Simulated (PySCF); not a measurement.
Donors bound to Zr(F)4. All species are isolated molecules in the gas phase. One relaxed conformer stands for each flexible species; it need not be the lowest. Strings in code marks are SMILES.

B3LYP has the VWN-RPA correlation part, as in Gaussian. 

A: free base N(CH3)3 (`CN(C)C`)
B: free Lewis acid ([Zr(F)4])
C: adduct with CH3CN
D: free base NH3
E: free base CH3CN (`C(#N)C`)
F: adduct with H2O

Question: Put the candidates in order of HOMO, lowest first, for B3LYP-D3(BJ)/def2-TZVP // BP86-D3(BJ)/def2-SVP (PySCF).

Answer: B (-11.90 eV), F (-10.77 eV), C (-10.43 eV), E (-9.12 eV), D (-7.52 eV), A (-5.94 eV)
